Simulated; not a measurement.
**The pair HO···N₂, charge −1: a pair, distance and turn**

Aim: map the energy of the pair HO···N₂, charge −1 over two coordinates, and find its wells, ridges and stiffness.

Program: an electronic-structure code. Level of theory: RKS PBE0-D4/def2-TZVPD. These are calculated values, not measurements.

### Step 1. The starting structure

4 atoms, charge -1, spin multiplicity 1.

Atoms are counted from 1 here; the program's logs count them from 0.

Bond lengths: O1–H2 0.976 Å, N3–N4 1.126 Å.

As a file:

```xyz
4
HN2O
O     0.14188   -0.48067   -1.38840
H    -0.18958    0.43266   -1.29457
N    -0.14717    0.50624    1.57655
N     0.19487   -0.45833    1.10642
```

### Step 2. The minimum at this level

File input.yaml:

```yaml
crystal:
  periodic: [false, false, false]
  atoms:
    - { symbol: O, position_ang: [0.141878, -0.48067, -1.3884] }
    - { symbol: H, position_ang: [-0.189578, 0.43266, -1.294568] }
    - { symbol: "N", position_ang: [-0.147167, 0.506236, 1.576546] }
    - { symbol: "N", position_ang: [0.194867, -0.458327, 1.106422] }
total_charge: -1
basis:
  gaussian: { orbitals: def2-TZVPD }
hamiltonian:
  xc: pbe0
  dispersion: d4
output:
  forces: true
relax:
  f_tol: 0.003
  max_steps: 120
```

Run with:

```sh
dft run input.yaml --threads 1 --pin off --max-ram 2560MiB --backend cpu --events-out ev --progress --plain --runs-dir out
```

Output (excerpt; [...] marks lines left out):

```text
Warning: RAYON_NUM_THREADS=1 ignored (pool sized by the plan → 1); use --threads N
[...]
Functional definition: PBE0
[...]
593 factors; their error is unknown
[...]
mean field -5039.42965921 eV, -185.1956241279 hartree, gradient 5.9e-5 eV, S^2 0.000000; 0 other end points of the search recorded, 0 dependent functions left out
[...]
reference -5039.42968843 eV, -185.1956252017 hartree; 12, 12 occupied and 111, 111 virtual orbitals, 593 factors
relax step   1: F+E_penalty+E_count = -5039.46360529 eV  Δ(F+E_penalty+E_count) = +0.000e0 eV  max|allowed force component| = 3.095e0 eV/Å  Δτ_max = 0.0000 Å  (28 SCF iters, accepted)
[...]
relax step   5: F+E_penalty+E_count = -5039.53586655 eV  Δ(F+E_penalty+E_count) = -5.430e-3 eV  max|allowed force component| = 2.980e-1 eV/Å  Δτ_max = 0.0886 Å  (32 SCF iters, accepted)
[...]
relax step   9: F+E_penalty+E_count = -5039.53798860 eV  Δ(F+E_penalty+E_count) = -1.411e-4 eV  max|allowed force component| = 5.740e-2 eV/Å  Δτ_max = 0.0201 Å  (32 SCF iters, accepted)
[...]
relax step  13: F+E_penalty+E_count = -5039.53832211 eV  Δ(F+E_penalty+E_count) = -4.181e-5 eV  max|allowed force component| = 1.020e-2 eV/Å  Δτ_max = 0.0214 Å  (32 SCF iters, accepted)
[...]
relax step  16: F+E_penalty+E_count = -5039.53834470 eV  Δ(F+E_penalty+E_count) = -1.323e-6 eV  max|allowed force component| = 2.832e-3 eV/Å  Δτ_max = 0.0031 Å  (33 SCF iters, accepted)
[...]
relax step  17: F+E_penalty+E_count = -5039.53834521 eV  Δ(F+E_penalty+E_count) = -5.085e-7 eV  max|allowed force component| = 6.739e-4 eV/Å  Δτ_max = 0.0042 Å  (33 SCF iters, accepted)
593 factors; their error is unknown
mean field -5039.50670997 eV, -185.1984556911 hartree, gradient 2.0e-5 eV, S^2 0.000000; 1 other end points of the search recorded, 0 dependent functions left out
[...]
reference -5039.50674001 eV, -185.1984567950 hartree; 12, 12 occupied and 111, 111 virtual orbitals, 593 factors
Total energy: -5039.53837525 eV, -185.1996193687 hartree
Atom 0 at     0.116338    -0.409291    -1.376585 Å, force    -0.000177     0.000482    -0.000011 eV/Å
Atom 1 at    -0.198981     0.428749    -1.733400 Å, force     0.000139    -0.000373     0.000101 eV/Å
Atom 2 at    -0.121026     0.450317     1.802443 Å, force    -0.000206     0.000564     0.000031 eV/Å
Atom 3 at     0.203669    -0.469877     1.307542 Å, force     0.000244    -0.000674    -0.000121 eV/Å
Dipole moment:    -0.102799     0.375426     1.424213 e Å
```

Run time: 33 s. Hardware: 1 thread of Arm Neoverse V2, shared host; peak memory 0.18 GiB.

Energy and force along the way: (the energy doesn't fall at every step)

```csv
step,energy from step 1 (eV),largest force component (eV/Å)
1,0.0000,3.0948
2,-0.0258,1.3268
3,0.0270,3.4592
4,-0.0668,0.5181
5,-0.0723,0.2980
6,-0.0736,0.1808
7,-0.0740,0.0608
8,-0.0742,0.0747
9,-0.0744,0.0574
10,-0.0745,0.0715
11,-0.0746,0.0402
12,-0.0747,0.0130
13,-0.0747,0.0102
14,-0.0747,0.0282
15,-0.0747,0.0060
16,-0.0747,0.0028
17,-0.0747,0.0007
```

Bond lengths before and after, largest changes first:

```csv
bond,before (Å),after (Å),change (Å)
N3–N4,1.126,1.094,-0.032
O1–H2,0.976,0.964,-0.012
```

### Step 3. The part N2 alone

File input.yaml:

```yaml
crystal:
  periodic: [false, false, false]
  atoms:
    - { symbol: "N", position_ang: [-0.121026, 0.450317, 1.802443] }
    - { symbol: "N", position_ang: [0.203669, -0.469877, 1.307542] }
basis:
  gaussian: { orbitals: def2-TZVPD }
hamiltonian:
  xc: pbe0
  dispersion: d4
output:
  forces: true
```

Run with:

```sh
dft run input.yaml --threads 1 --pin off --max-ram 2560MiB --backend cpu --events-out ev --progress --plain --runs-dir out
```

Output (excerpt; [...] marks lines left out):

```text
Warning: RAYON_NUM_THREADS=1 ignored (pool sized by the plan → 1); use --threads N
[...]
[... 1 set-up line as earlier in the session ...]
[...]
358 factors; their error is unknown
[...]
mean field -2978.19773677 eV, -109.4467481312 hartree, gradient 3.9e-6 eV, S^2 0.000000; 0 other end points of the search recorded, 0 dependent functions left out
[...]
reference -2978.19775212 eV, -109.4467486954 hartree; 7, 7 occupied and 67, 67 virtual orbitals, 358 factors
Total energy: -2978.20574127 eV, -109.4470422914 hartree
Atom 0 at    -0.121026     0.450317     1.802443 Å, force     0.219136    -0.621038    -0.334008 eV/Å
Atom 1 at     0.203669    -0.469877     1.307542 Å, force    -0.219136     0.621038     0.334008 eV/Å
Dipole moment:     0.000000    -0.000000     0.000000 e Å
```

Run time: 0.5 s. Hardware: 1 thread of Arm Neoverse V2, shared host; peak memory 0.1 GiB.

### Step 4. The part HO− alone

File input.yaml:

```yaml
crystal:
  periodic: [false, false, false]
  atoms:
    - { symbol: O, position_ang: [0.116338, -0.409291, -1.376585] }
    - { symbol: H, position_ang: [-0.198981, 0.428749, -1.7334] }
total_charge: -1
basis:
  gaussian: { orbitals: def2-TZVPD }
hamiltonian:
  xc: pbe0
  dispersion: d4
output:
  forces: true
```

Run with:

```sh
dft run input.yaml --threads 1 --pin off --max-ram 2560MiB --backend cpu --events-out ev --progress --plain --runs-dir out
```

Output (excerpt; [...] marks lines left out):

```text
Warning: RAYON_NUM_THREADS=1 ignored (pool sized by the plan → 1); use --threads N
[...]
[... 1 set-up line as earlier in the session ...]
[...]
235 factors; their error is unknown
[...]
mean field -2061.17181322 eV, -75.7466670234 hartree, gradient 2.7e-5 eV, S^2 0.000000; 0 other end points of the search recorded, 0 dependent functions left out
[...]
reference -2061.17183429 eV, -75.7466677977 hartree; 5, 5 occupied and 44, 44 virtual orbitals, 235 factors
Total energy: -2061.17552258 eV, -75.7468033399 hartree
Atom 0 at     0.116338    -0.409291    -1.376585 Å, force    -0.005480     0.014565    -0.006202 eV/Å
Atom 1 at    -0.198981     0.428749    -1.733400 Å, force     0.005480    -0.014565     0.006202 eV/Å
Dipole moment:    -0.093055     0.247316    -0.105301 e Å
```

Wall time 0.26 s (1 thread of Arm Neoverse V2, shared host); peak memory 0.082 GiB.

### Step 5. The grid

- distance N4···O1: 15 values from 2.256 to 4.856 Å
- turn of O1, H2 about its own atom O1: 15 values from −180 to 156 °, periodic

Nothing else is relaxed (both partners rigid). Energies count from the ion and the molecule far apart, frozen as in the relaxed pair, each in its own basis (no counterpoise correction). Points are written as (first, second).

Of the runs on the grid, 3 are shown in the steps below; the others differ only in the two coordinates.

### Step 6. Point (2.707 Å, −156°)

File input.yaml:

```yaml
crystal:
  periodic: [false, false, false]
  atoms:
    - { symbol: O, position_ang: [0.115662, -0.408822, -1.397338] }
    - { symbol: H, position_ang: [0.445796, -1.313594, -1.435452] }
    - { symbol: "N", position_ang: [-0.121026, 0.450317, 1.802443] }
    - { symbol: "N", position_ang: [0.203669, -0.469877, 1.307542] }
total_charge: -1
basis:
  gaussian: { orbitals: def2-TZVPD }
hamiltonian:
  xc: pbe0
  dispersion: d4
output:
  forces: true
```

Run with:

```sh
dft run input.yaml --threads 1 --pin off --max-ram 2560MiB --backend cpu --events-out ev --progress --plain --runs-dir out
```

Output (excerpt; [...] marks lines left out):

```text
Warning: RAYON_NUM_THREADS=1 ignored (pool sized by the plan → 1); use --threads N
[...]
[... 1 set-up line as earlier in the session ...]
[...]
593 factors; their error is unknown
[...]
mean field -5039.52307806 eV, -185.1990572071 hartree, gradient 6.8e-5 eV, S^2 0.000000; 0 other end points of the search recorded, 0 dependent functions left out
[...]
reference -5039.52310731 eV, -185.1990582823 hartree; 12, 12 occupied and 111, 111 virtual orbitals, 593 factors
Total energy: -5039.55469748 eV, -185.2002191994 hartree
Atom 0 at     0.115662    -0.408822    -1.397338 Å, force     0.005253    -0.011638     0.040960 eV/Å
Atom 1 at     0.445796    -1.313594    -1.435452 Å, force    -0.014772     0.040078    -0.004424 eV/Å
Atom 2 at    -0.121026     0.450317     1.802443 Å, force    -0.046953     0.126734    -0.023873 eV/Å
Atom 3 at     0.203669    -0.469877     1.307542 Å, force     0.056472    -0.155174    -0.012662 eV/Å
Dipole moment:     0.050752    -0.039811     1.490494 e Å
```

It took 1.7 s on 1 thread of Arm Neoverse V2, shared host; peak memory 0.17 GiB.

Energy on the map's scale: −4.00 kcal/mol.

### Step 7. Grid point (3.050 Å, 84°)

File input.yaml:

```yaml
crystal:
  periodic: [false, false, false]
  atoms:
    - { symbol: O, position_ang: [0.104511, -0.401086, -1.740069] }
    - { symbol: H, position_ang: [-0.031367, 0.026823, -0.887142] }
    - { symbol: "N", position_ang: [-0.121026, 0.450317, 1.802443] }
    - { symbol: "N", position_ang: [0.203669, -0.469877, 1.307542] }
total_charge: -1
basis:
  gaussian: { orbitals: def2-TZVPD }
hamiltonian:
  xc: pbe0
  dispersion: d4
output:
  forces: true
```

Run with:

```sh
dft run input.yaml --threads 1 --pin off --max-ram 2560MiB --backend cpu --events-out ev --progress --plain --runs-dir out
```

Output (excerpt; [...] marks lines left out):

```text
Warning: RAYON_NUM_THREADS=1 ignored (pool sized by the plan → 1); use --threads N
[...]
[... 1 set-up line as earlier in the session ...]
[...]
593 factors; their error is unknown
[...]
mean field -5039.40995624 eV, -185.1949000571 hartree, gradient 3.1e-5 eV, S^2 0.000000; 0 other end points of the search recorded, 0 dependent functions left out
[...]
reference -5039.40998276 eV, -185.1949010315 hartree; 12, 12 occupied and 111, 111 virtual orbitals, 593 factors
Total energy: -5039.43977089 eV, -185.1959957251 hartree
Atom 0 at     0.104511    -0.401086    -1.740069 Å, force    -0.024208     0.079073     0.194676 eV/Å
Atom 1 at    -0.031367     0.026823    -0.887142 Å, force    -0.002934    -0.012045    -0.302407 eV/Å
Atom 2 at    -0.121026     0.450317     1.802443 Å, force     0.037883    -0.113173    -0.145344 eV/Å
Atom 3 at     0.203669    -0.469877     1.307542 Å, force    -0.010741     0.046145     0.253076 eV/Å
Dipole moment:    -0.049650     0.267373     1.984872 e Å
```

Run time: 1.7 s. Hardware: 1 thread of Arm Neoverse V2, shared host; peak memory 0.17 GiB.

On the map this point reads −1.35 kcal/mol.

### Step 8. The run at (2.256 Å, −60°)

File input.yaml:

```yaml
crystal:
  periodic: [false, false, false]
  atoms:
    - { symbol: O, position_ang: [0.130325, -0.418994, -0.946691] }
    - { symbol: H, position_ang: [0.062278, -0.296318, -1.900302] }
    - { symbol: "N", position_ang: [-0.121026, 0.450317, 1.802443] }
    - { symbol: "N", position_ang: [0.203669, -0.469877, 1.307542] }
total_charge: -1
basis:
  gaussian: { orbitals: def2-TZVPD }
hamiltonian:
  xc: pbe0
  dispersion: d4
output:
  forces: true
```

Run with:

```sh
dft run input.yaml --threads 1 --pin off --max-ram 2560MiB --backend cpu --events-out ev --progress --plain --runs-dir out
```

Output (excerpt; [...] marks lines left out):

```text
Warning: RAYON_NUM_THREADS=1 ignored (pool sized by the plan → 1); use --threads N
[...]
[... 1 set-up line as earlier in the session ...]
[...]
593 factors; their error is unknown
[...]
mean field -5039.38899466 eV, -185.1941297334 hartree, gradient 4.7e-5 eV, S^2 0.000000; 0 other end points of the search recorded, 0 dependent functions left out
[...]
reference -5039.38902445 eV, -185.1941308281 hartree; 12, 12 occupied and 111, 111 virtual orbitals, 593 factors
Total energy: -5039.42298364 eV, -185.1953788053 hartree
Atom 0 at     0.130325    -0.418994    -0.946691 Å, force    -0.027647     0.034201    -0.623390 eV/Å
Atom 1 at     0.062278    -0.296318    -1.900302 Å, force    -0.000815    -0.001356    -0.053950 eV/Å
Atom 2 at    -0.121026     0.450317     1.802443 Å, force    -0.008840     0.022686    -0.022209 eV/Å
Atom 3 at     0.203669    -0.469877     1.307542 Å, force     0.037302    -0.055531     0.699550 eV/Å
Dipole moment:    -0.047663     0.195194     0.978860 e Å
```

Run time: 1.7 s. Hardware: 1 thread of Arm Neoverse V2, shared host; peak memory 0.17 GiB.

On the map this point reads −0.96 kcal/mol.

### Step 9. All points together

225 points were computed. Energies in kcal/mol, from the ion and the molecule far apart, frozen as in the relaxed pair, each in its own basis (no counterpoise correction):

| turn of O1, H2 about its own atom O1 (°) ↓, distance N4···O1 (Å) → | 2.256 | 2.321 | 2.427 | 2.557 | 2.707 | 2.872 | 3.050 | 3.242 | 3.444 | 3.657 | 3.880 | 4.111 | 4.352 | 4.600 | 4.856 |
| --- | --- | --- | --- | --- | --- | --- | --- | --- | --- | --- | --- | --- | --- | --- | --- |
| 156 | 5.20 | 3.18 | 0.81 | −1.01 | −2.12 | −2.62 | −2.71 | −2.56 | −2.29 | −1.97 | −1.67 | −1.39 | −1.14 | −0.94 | −0.77 |
| 132 | 16.29 | 12.32 | 7.52 | 3.66 | 0.99 | −0.60 | −1.42 | −1.73 | −1.74 | −1.60 | −1.40 | −1.18 | −0.98 | −0.80 | −0.66 |
| 108 | 23.23 | 17.96 | 11.63 | 6.51 | 2.92 | 0.67 | −0.58 | −1.18 | −1.37 | −1.34 | −1.21 | −1.04 | −0.87 | −0.71 | −0.58 |
| 84 | 15.09 | 11.43 | 6.97 | 3.36 | 0.87 | −0.61 | −1.35 | −1.62 | −1.62 | −1.48 | −1.29 | −1.09 | −0.91 | −0.75 | −0.61 |
| 60 | 3.93 | 2.25 | 0.29 | −1.17 | −2.04 | −2.41 | −2.44 | −2.28 | −2.03 | −1.75 | −1.47 | −1.22 | −1.01 | −0.83 | −0.69 |
| 36 | −0.98 | −1.75 | −2.59 | −3.12 | −3.31 | −3.22 | −2.97 | −2.64 | −2.28 | −1.93 | −1.62 | −1.34 | −1.11 | −0.92 | −0.75 |
| 12 | −1.81 | −2.44 | −3.11 | −3.51 | −3.60 | −3.45 | −3.15 | −2.78 | −2.39 | −2.02 | −1.69 | −1.40 | −1.15 | −0.95 | −0.78 |
| −12 | −1.50 | −2.22 | −3.00 | −3.48 | −3.61 | −3.48 | −3.18 | −2.80 | −2.40 | −2.02 | −1.68 | −1.38 | −1.13 | −0.93 | −0.76 |
| −36 | −1.10 | −1.93 | −2.83 | −3.38 | −3.55 | −3.43 | −3.13 | −2.74 | −2.33 | −1.95 | −1.60 | −1.31 | −1.06 | −0.87 | −0.71 |
| −60 | −0.96 | −1.84 | −2.78 | −3.35 | −3.52 | −3.39 | −3.07 | −2.67 | −2.26 | −1.87 | −1.53 | −1.24 | −1.00 | −0.81 | −0.66 |
| −84 | −1.26 | −2.09 | −2.97 | −3.48 | −3.61 | −3.44 | −3.10 | −2.69 | −2.26 | −1.87 | −1.53 | −1.24 | −1.00 | −0.81 | −0.66 |
| −108 | −1.82 | −2.55 | −3.30 | −3.72 | −3.78 | −3.57 | −3.21 | −2.78 | −2.35 | −1.95 | −1.60 | −1.31 | −1.06 | −0.87 | −0.71 |
| −132 | −2.35 | −2.97 | −3.61 | −3.93 | −3.94 | −3.71 | −3.33 | −2.90 | −2.46 | −2.06 | −1.70 | −1.40 | −1.15 | −0.94 | −0.77 |
| −156 | −2.47 | −3.07 | −3.68 | −4.00 | −4.00 | −3.77 | −3.41 | −2.98 | −2.55 | −2.15 | −1.79 | −1.48 | −1.22 | −1.00 | −0.83 |
| −180 | −0.85 | −1.78 | −2.79 | −3.43 | −3.66 | −3.58 | −3.30 | −2.93 | −2.53 | −2.14 | −1.79 | −1.48 | −1.22 | −1.01 | −0.83 |

On the same grid, largest force on an atom (eV/Å):

| turn of O1, H2 about its own atom O1 (°) ↓, distance N4···O1 (Å) → | 2.256 | 2.321 | 2.427 | 2.557 | 2.707 | 2.872 | 3.050 | 3.242 | 3.444 | 3.657 | 3.880 | 4.111 | 4.352 | 4.600 | 4.856 |
| --- | --- | --- | --- | --- | --- | --- | --- | --- | --- | --- | --- | --- | --- | --- | --- |
| 156 | 1.28 | 1.09 | 0.84 | 0.60 | 0.40 | 0.30 | 0.38 | 0.46 | 0.54 | 0.60 | 0.64 | 0.66 | 0.68 | 0.70 | 0.71 |
| 132 | 2.25 | 1.85 | 1.44 | 1.05 | 0.73 | 0.51 | 0.54 | 0.58 | 0.61 | 0.65 | 0.68 | 0.70 | 0.71 | 0.72 | 0.73 |
| 108 | 3.21 | 2.51 | 1.76 | 1.28 | 0.89 | 0.59 | 0.48 | 0.52 | 0.57 | 0.62 | 0.66 | 0.68 | 0.70 | 0.71 | 0.72 |
| 84 | 2.68 | 2.18 | 1.60 | 1.15 | 0.77 | 0.50 | 0.30 | 0.33 | 0.44 | 0.52 | 0.58 | 0.62 | 0.65 | 0.67 | 0.68 |
| 60 | 1.96 | 1.63 | 1.19 | 0.80 | 0.47 | 0.22 | 0.17 | 0.29 | 0.40 | 0.48 | 0.55 | 0.59 | 0.63 | 0.65 | 0.67 |
| 36 | 1.48 | 1.24 | 0.91 | 0.59 | 0.32 | 0.12 | 0.19 | 0.33 | 0.43 | 0.51 | 0.57 | 0.61 | 0.64 | 0.66 | 0.68 |
| 12 | 1.20 | 0.97 | 0.65 | 0.35 | 0.11 | 0.13 | 0.29 | 0.41 | 0.50 | 0.57 | 0.61 | 0.64 | 0.67 | 0.68 | 0.69 |
| −12 | 0.79 | 0.59 | 0.32 | 0.10 | 0.16 | 0.32 | 0.44 | 0.53 | 0.59 | 0.63 | 0.66 | 0.68 | 0.70 | 0.71 | 0.71 |
| −36 | 0.62 | 0.46 | 0.27 | 0.31 | 0.39 | 0.50 | 0.58 | 0.63 | 0.66 | 0.69 | 0.70 | 0.71 | 0.72 | 0.72 | 0.73 |
| −60 | 0.70 | 0.59 | 0.49 | 0.45 | 0.51 | 0.58 | 0.63 | 0.67 | 0.69 | 0.71 | 0.72 | 0.72 | 0.73 | 0.73 | 0.73 |
| −84 | 0.88 | 0.70 | 0.51 | 0.39 | 0.43 | 0.51 | 0.57 | 0.62 | 0.65 | 0.67 | 0.69 | 0.70 | 0.71 | 0.72 | 0.72 |
| −108 | 1.04 | 0.83 | 0.56 | 0.34 | 0.26 | 0.36 | 0.45 | 0.52 | 0.58 | 0.62 | 0.65 | 0.67 | 0.69 | 0.70 | 0.71 |
| −132 | 1.16 | 0.95 | 0.67 | 0.40 | 0.18 | 0.22 | 0.33 | 0.43 | 0.51 | 0.57 | 0.61 | 0.64 | 0.67 | 0.68 | 0.70 |
| −156 | 1.17 | 0.95 | 0.66 | 0.39 | 0.17 | 0.13 | 0.27 | 0.39 | 0.48 | 0.55 | 0.60 | 0.63 | 0.66 | 0.68 | 0.69 |
| −180 | 1.15 | 0.93 | 0.63 | 0.34 | 0.14 | 0.13 | 0.28 | 0.40 | 0.49 | 0.56 | 0.61 | 0.64 | 0.66 | 0.68 | 0.69 |

Energy (kcal/mol) at eleven even steps along the easiest path on the interpolated surface, from its minimum near (2.707 Å, −156°): −4.04, −3.99, −3.87, −3.76, −3.65, −3.56, −3.52, −3.53, −3.57, −3.61, −3.62.

### Step 10. Results

| quantity | value |
| --- | --- |
| lowest point | (2.707 Å, −156°), −4.00 kcal/mol |
| highest computed point | (2.256 Å, 108°), 27.23 kcal/mol above the lowest |
| largest force on an atom (eV/Å) | 0.10 at (2.557 Å, −12°) to 3.21 at (2.256 Å, 108°); 0.17 at the lowest point |
| time for the whole task | 7 min on 1 thread, shared host |

The lowest computed point is at (2.707 Å, −156°), −4.00 kcal/mol from the ion and the molecule far apart, frozen as in the relaxed pair, each in its own basis (no counterpoise correction). The grid is coarse, so the true minimum lies between grid points and may sit elsewhere than the lowest one. There is a further well near (2.707 Å, −12°) (0.39 kcal/mol above the lowest at that grid point). The highest computed point, (2.256 Å, 108°), lies 27.23 kcal/mol above the lowest. On the interpolated surface the easiest way out of the lowest well to the well at (2.707 Å, −12°) passes a barrier of about 0.52 kcal/mol. Round the minimum the two coordinates are nearly uncoupled. Without a counterpoise correction the wells come out somewhat too deep.
